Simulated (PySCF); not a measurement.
# RPA@PBE/STO-6G run of [BClH2]− (SMILES [BH2-]Cl)

What is the vertical doublet–quartet gap of [BClH2]− at RPA@PBE/STO-6G? Input form: a Python script.

Program for the calculation: PySCF 2.14.0.

### 1 The structure to begin with

[BClH2]− has 4 atoms, charge -1, and is taken as a doublet. As SMILES, `[BH2-]Cl`. The shape comes from GFN2-xTB, which is rough for such elements, and wasn't checked as a minimum.

Bond lengths: B1–Cl2 1.923 Å, B1–H3 1.212 Å, B1–H4 1.212 Å. Angles: Cl2–B1–H3 107.8°, Cl2–B1–H4 107.8°, H3–B1–H4 115.8°.

### 2 The energy at RPA@PBE/STO-6G

Contents of calc.py:

```python
# [BH2-]Cl
from pyscf import gto, dft
from pyscf.gw.urpa import URPA

mol = gto.Mole()
mol.atom = '''
B   -0.072740  -0.194320  -0.337270
Cl   1.390160   0.062360   0.884750
H   -0.963970  -0.752550   0.264630
H   -0.353460   0.884500  -0.812110
'''
mol.spin = 1
mol.verbose = 4
mol.charge = -1
mol.basis = 'sto-6g'
mol.max_memory = 1860
mol.build()

ks = dft.UKS(mol, xc='pbe')
ks.grids.level = 5
ks.conv_tol = 1e-10
ks.kernel()
if not ks.converged:
    ks = ks.newton().run(ks.mo_coeff, ks.mo_occ)

rpa = URPA(ks, frozen=6)
rpa.kernel()
e_exx = ks.to_hf().energy_tot(ks.make_rdm1())
e_tot = e_exx + rpa.e_corr
print(f'total energy: {e_tot:.8f} hartree')
```

Run with:

```sh
$ OMP_NUM_THREADS=1 python calc.py
```

The program printed:

```text
PySCF version 2.14.0

[INPUT] num. atoms = 4
[INPUT] num. electrons = 25
[INPUT] charge = -1
[INPUT] spin (= nelec alpha-beta = 2S) = 1
[INPUT] symmetry False subgroup None
[INPUT] Mole.unit = angstrom
[INPUT] Symbol           X                Y                Z      unit          X                Y                Z       unit  Magmom
[INPUT]  1 B     -0.072740000000  -0.194320000000  -0.337270000000 AA   -0.137458678301  -0.367211580525  -0.637347930032 Bohr   0.0
[INPUT]  2 Cl     1.390160000000   0.062360000000   0.884750000000 AA    2.627021669325   0.117843321128   1.671935188709 Bohr   0.0
[INPUT]  3 H     -0.963970000000  -0.752550000000   0.264630000000 AA   -1.821639292297  -1.422113395041   0.500078224344 Bohr   0.0
[INPUT]  4 H     -0.353460000000   0.884500000000  -0.812110000000 AA   -0.667942595989   1.671462757178  -1.534665483021 Bohr   0.0

[... 77 lines left out ...]
converged SCF energy = -484.246938178612  <S^2> = 0.75204431  2S+1 = 2.0020433
[... 8 lines left out ...]
WARN: Even tempered Gaussians are generated as DF auxbasis for  B Cl H
[... 10 lines left out ...]
total energy: -483.73231475 hartree
```

It took 2.9 s on 1 thread of Arm Neoverse V2, shared host; peak memory 0.19 GiB.

### 3 The quartet, same level

Contents of run.py:

```python
from pyscf import gto, dft
from pyscf.gw.urpa import URPA

mol = gto.M(
    atom='B -0.072740 -0.194320 -0.337270; Cl 1.390160 0.062360 0.884750; H -0.963970 -0.752550 0.264630; H -0.353460 0.884500 -0.812110',
    spin=3,
    max_memory=1860,
    basis='sto-6g',
    verbose=4,
    charge=-1,
)

myscf = dft.UKS(mol, xc='pbe')
myscf.grids.level = 5
myscf.conv_tol = 1e-10
myscf.kernel()
if not myscf.converged:
    myscf = myscf.newton().run(myscf.mo_coeff, myscf.mo_occ)

rpa = URPA(myscf, frozen=6)
rpa.kernel()
e_exx = myscf.to_hf().energy_tot(myscf.make_rdm1())
etot = e_exx + rpa.e_corr
print('Final energy', etot)
```

Run with:

```sh
$ OMP_NUM_THREADS=1 python run.py
```

The program printed:

```text
PySCF version 2.14.0

[INPUT] num. atoms = 4
[INPUT] num. electrons = 25
[INPUT] charge = -1
[INPUT] spin (= nelec alpha-beta = 2S) = 3
[INPUT] symmetry False subgroup None
[INPUT] Mole.unit = angstrom
[INPUT] Symbol           X                Y                Z      unit          X                Y                Z       unit  Magmom
[INPUT]  1 B     -0.072740000000  -0.194320000000  -0.337270000000 AA   -0.137458678301  -0.367211580525  -0.637347930032 Bohr   0.0
[INPUT]  2 Cl     1.390160000000   0.062360000000   0.884750000000 AA    2.627021669325   0.117843321128   1.671935188709 Bohr   0.0
[INPUT]  3 H     -0.963970000000  -0.752550000000   0.264630000000 AA   -1.821639292297  -1.422113395041   0.500078224344 Bohr   0.0
[INPUT]  4 H     -0.353460000000   0.884500000000  -0.812110000000 AA   -0.667942595989   1.671462757178  -1.534665483021 Bohr   0.0

[... 50 lines left out ...]
WARN: HOMO 0.612315955955153 >= LUMO 0.154982218936195
[... 11 lines left out ...]
WARN: HOMO 0.555906356700658 >= LUMO 0.141452969567677
[... 11 lines left out ...]
WARN: HOMO 0.556082857456116 >= LUMO 0.137657828817976
[... 11 lines left out ...]
WARN: HOMO 0.556146190765469 >= LUMO 0.137517748949443
[... 11 lines left out ...]
WARN: HOMO 0.556147029466839 >= LUMO 0.137524272386505
[... 11 lines left out ...]
WARN: HOMO 0.556146671143298 >= LUMO 0.137524386917206
[... 11 lines left out ...]
WARN: Even tempered Gaussians are generated as DF auxbasis for  Cl B H
[... 10 lines left out ...]
Final energy -483.31549759539735
```

It took 3.9 s on 1 thread of Arm Neoverse V2, shared host; peak memory 0.19 GiB.

### 4 Results

At RPA@PBE/STO-6G, 6 core orbitals frozen:

| quantity | value |
| --- | --- |
| doublet: total energy | -483.73231 Eh |
| doublet: HOMO energy (PBE Kohn–Sham orbitals) (highest over α and β) | 7.28 eV |
| doublet: LUMO energy (PBE Kohn–Sham orbitals) (lowest over α and β) | 10.70 eV |
| doublet: RPA correlation energy (valence) | -82.5 mEh |
| doublet: ⟨S²⟩ | 0.752 |
| quartet: total energy | -483.31550 Eh |
| quartet: HOMO energy (PBE Kohn–Sham orbitals) (highest over α and β) | 15.13 eV |
| quartet: RPA correlation energy (valence) | -109.2 mEh |
| quartet: ⟨S²⟩ | 3.751 |
| vertical energy of the quartet above the doublet | 11.342 eV |

**Reading.** The quartet holds its last electron at positive energy: it is probably unbound, and the gap below is then set by the finite basis. At this shape the quartet lies 11.34 eV (262 kcal/mol) above the doublet. For an anion a state so high probably lies above electron detachment. The HOMO of this anion lies above zero, so its frontier levels hang on the basis. Mulliken charges (doublet) of the mean-field density run from -0.49 on Cl2 to -0.17 on H3; they depend strongly on the basis. The HOMO (doublet) lies at positive energy, 7.28 eV, as semi-local functionals often give for anions: the electron is unbound at this level or held by a compact basis; values depend on the basis. Mulliken charges (quartet) of the mean-field density run from -0.42 on B1 to -0.12 on H3; they depend strongly on the basis.
